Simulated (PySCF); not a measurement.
Molecule: `InChI=1S/C3H2ClF/c1-2-3(4)5/h1,3H/t3-/m0/s1`.

Molfile (atoms numbered from 1):
```
C3H2ClF
     RDKit          3D

  7  6  0  0  0  0  0  0  0  0999 V2000
    1.4603    0.0301    0.9812 C   0  0  0  0  0  0  0  0  0  0  0  0
    0.4799    0.0193    0.2742 C   0  0  0  0  0  0  0  0  0  0  0  0
   -0.6759   -0.0130   -0.6102 C   0  0  2  0  0  0  0  0  0  0  0  0
   -0.8871    1.1913   -1.1845 F   0  0  0  0  0  0  0  0  0  0  0  0
   -2.1386   -0.5000    0.2963 Cl  0  0  0  0  0  0  0  0  0  0  0  0
    2.3257    0.0420    1.6191 H   0  0  0  0  0  0  0  0  0  0  0  0
   -0.5457   -0.7645   -1.4044 H   0  0  0  0  0  0  0  0  0  0  0  0
  1  2  3  0
  2  3  1  0
  3  4  1  0
  3  5  1  0
  1  6  1  0
  3  7  1  6
M  END
```

Geometry PBE0-D3(BJ)/def2-SVP throughout; GIAO in PySCF 2.14, gas phase, one conformer, non-relativistic; equivalent atoms averaged; basis pcSseg-2.

For orientation, HF gives these absolute shieldings σ: C1 101.3, C3 110.1, C2 116.0, F4 357.4, Cl5 706.0, H7 25.69, H6 28.32 ppm.

A run gave: C1 99.0, C3 88.3, C2 103.0, F4 317.6, Cl5 636.5, H7 24.78, H6 28.58 ppm (absolute shieldings σ).

Which functional was used in that run?
A. LC-wPBE
B. B97-2
C. BP86
D. PBE
E. BLYP

Results:

B. F4 tells them apart best: B97-2 gives 317.6, LC-wPBE gives 336.3, PBE gives 297.1, BP86 gives 298.3, BLYP gives 293.8 ppm.

Wall time of the runs with 7 atoms in the input: HF/pcSseg-2 NMR shielding, 8 s; B97-2/pcSseg-2 NMR shielding, 15 s; PBE/pcSseg-2 NMR shielding, 20 s; BLYP/pcSseg-2 NMR shielding, 22 s; BP86/pcSseg-2 NMR shielding, 22 s; LC-wPBE/pcSseg-2 NMR shielding, 24 s. They ran on one thread (processor not recorded). This isn't a like-for-like benchmark.
